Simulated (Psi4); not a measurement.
# MP2/6-31G(d) (density fitting for correlation, spherical functions, ints tolerance 1e-10, sweep point 5) run of HOF (hypofluorous acid)

What is the vertical electron affinity of HOF (hypofluorous acid) at MP2/6-31G* (density fitting for correlation, spherical functions, ints tolerance 1e-10, sweep point 5)? 

Program for the calculation: Psi4 1.11.

4 further runs of the same task are left out: 4 set aside as unsound or not needed.

### Step 1. The structure to begin with

The species is HOF (3 atoms), meant as a singlet with charge 0. SMILES: `OF`. The coordinates come from a PBE0-D4/def2-TZVP relaxation.

Bond lengths: O1–F2 1.406 Å, O1–H3 0.969 Å. Angles: F2–O1–H3 99.1°.

### Step 2. A single-point energy at MP2/6-31G(d) (density fitting for correlation, spherical functions, ints tolerance 1e-10, sweep point 5)

job.in reads:

```
memory 1600 mb

molecule geom {
  0 1
  O      0.81369717    -0.39748499     0.40880445
  F     -0.41934912     1.91735392    -0.02074919
  H     -0.39436694    -1.51986893    -0.38805526
  units au
  symmetry c1
}

set {
  basis           6-31G*
  puream          true
  scf_type        direct
  num_frozen_docc 2
  ints_tolerance  1e-10
  maxiter         60
}

energy_value = energy('mp2')
```

Started as:

```
$ psi4 -i job.in -o job.out -n 1
```

job.out:

```text
[...]
  Running in c1 symmetry.
[...]
  Nuclear repulsion =   34.062701197293578
[...]
  Multiplicity = 1
[...]
  Nalpha       = 9
  Nbeta        = 9
[...]
    Number of basis functions: 30
[...]
   @DF-RHF iter   1:  -174.69783215690461   -6.63790e-01   8.07781e-03 ADIIS/DIIS
[...]
   @RHF iter  20:  -174.72568588609531   -1.42109e-13   2.59111e-09 DIIS
[...]
    Orbital Energies [Eh]
    ---------------------
    Doubly Occupied:
       1A    -26.341160     2A    -20.689585     3A     -1.647850
       4A     -1.305073     5A     -0.773914     6A     -0.719069
       7A     -0.683480     8A     -0.595005     9A     -0.531067
[...]
  @RHF Final Energy:  -174.72568588609531
   => Energetics <=
    Nuclear Repulsion Energy =             34.0627011972935776
    One-Electron Energy =                -311.0043679570176778
    Two-Electron Energy =                 102.2159808736287800
    Total Energy =                       -174.7256858860953344
[...]
 Multipole Moments:
 ------------------------------------------------------------------------------------
     Multipole            Electronic (a.u.)      Nuclear  (a.u.)        Total (a.u.)
 ------------------------------------------------------------------------------------
 L = 1.  Multiply by 2.5417464519 to convert [e a0] to [Debye]
 Dipole X            :         -0.3974028           -0.0741923           -0.4715950
 Dipole Y            :          0.9859780           -1.7197104           -0.7337324
 Dipole Z            :         -0.0000000           -0.0000000           -0.0000000
 Magnitude           :                                                    0.8722185
[...]
```

It took 2.8 s on 1 thread of Intel Xeon at 2.70GHz, shared host; peak memory 0.19 GiB.

### Step 3. The doublet anion at the same level

job.inp reads:

```
memory 1600 mb

molecule mol {
  -1 2
  O      0.81369717    -0.39748499     0.40880445
  F     -0.41934912     1.91735392    -0.02074919
  H     -0.39436694    -1.51986893    -0.38805526
  units bohr
  symmetry c1
}

set basis 6-31G*
set reference uhf
set puream true
set scf_type direct
set num_frozen_docc 2
set ints_tolerance 1e-10
set maxiter 100

result, w = energy('mp2', return_wfn=True)
```

Started as:

```
$ psi4 job.inp job.out -n 1
```

job.out:

```text
[...]
  Running in c1 symmetry.
[...]
  Nuclear repulsion =   34.062701197293578
[...]
  Multiplicity = 2
[...]
  Nalpha       = 10
  Nbeta        = 9
[...]
    Number of basis functions: 30
[...]
   @DF-UHF iter   1:  -174.48064425813300   -4.46602e-01   1.73605e-02 DIIS/ADIIS
[...]
   @UHF iter  27:  -174.59135654498664   -1.33582e-12   7.68520e-09 DIIS
[...]
   @S^2 Observed:                7.592073383E-01
[...]
    Orbital Energies [Eh]
    ---------------------
    Alpha Occupied:
       1A    -25.850085     2A    -20.209623     3A     -1.251781
       4A     -0.926945     5A     -0.414088     6A     -0.334397
       7A     -0.293216     8A     -0.181892     9A     -0.110648
      10A      0.053760
    Alpha Virtual:
      11A      0.516072    12A      1.345587    13A      1.478093
      14A      1.501867    15A      1.552365    16A      1.866415
      17A      1.899433    18A      1.902617    19A      1.942008
      20A      2.198756    21A      2.213440    22A      2.322526
      23A      2.387749    24A      2.536077    25A      2.602360
[...]
  @UHF Final Energy:  -174.59135654498664
   => Energetics <=
    Nuclear Repulsion Energy =             34.0627011972935776
    One-Electron Energy =                -318.8189003021894337
    Two-Electron Energy =                 110.1648425599092320
    Total Energy =                       -174.5913565449866383
  UHF NO Occupations:
  HONO-2 :    8  A 1.9992060
  HONO-1 :    9  A 1.9974446
[...]
 Multipole Moments:
 ------------------------------------------------------------------------------------
     Multipole            Electronic (a.u.)      Nuclear  (a.u.)        Total (a.u.)
 ------------------------------------------------------------------------------------
 L = 1.  Multiply by 2.5417464519 to convert [e a0] to [Debye]
 Dipole X            :         -0.3850286           -0.0741923           -0.4592208
 Dipole Y            :          1.5775330           -1.7197104           -0.1421774
 Dipole Z            :          0.0000000           -0.0000000            0.0000000
 Magnitude           :                                                    0.4807267
[...]
```

Run time: 3.3 s. Hardware: 1 thread of Intel Xeon at 2.70GHz, shared host; peak memory 0.19 GiB.

### Step 4. Summary of results

At MP2/6-31G* (density fitting for correlation, spherical functions, ints tolerance 1e-10, sweep point 5), 2 core orbitals frozen:

| quantity | value |
| --- | --- |
| singlet HOF: total energy | -175.08237 Eh |
| singlet HOF: HOMO energy (Hartree–Fock orbitals) | -14.45 eV |
| singlet HOF: LUMO energy (Hartree–Fock orbitals) | 5.12 eV |
| singlet HOF: HOMO–LUMO gap (Hartree–Fock orbitals) | 19.57 eV |
| singlet HOF: correlation energy (2 core orbitals frozen) | -356.7 mEh |
| doublet anion: total energy | -174.94150 Eh |
| doublet anion: HOMO energy (Hartree–Fock orbitals) (highest over α and β) | 1.46 eV |
| doublet anion: LUMO energy (Hartree–Fock orbitals) (lowest over α and β) | 14.04 eV |
| doublet anion: correlation energy (2 core orbitals frozen) | -350.1 mEh |
| doublet anion: ⟨S²⟩ of the reference determinant | 0.759 |
| vertical electron affinity (to the doublet anion) | -3.833 eV |

In words: The anion lies 3.83 eV (88 kcal/mol) above the neutral: the electron isn't bound at this level, and such a value depends on the basis. Without diffuse functions anions come out too high. The HOMO (doublet anion) lies at positive energy, 1.46 eV: the electron is unbound at this level or held by a compact basis; values depend on the basis.
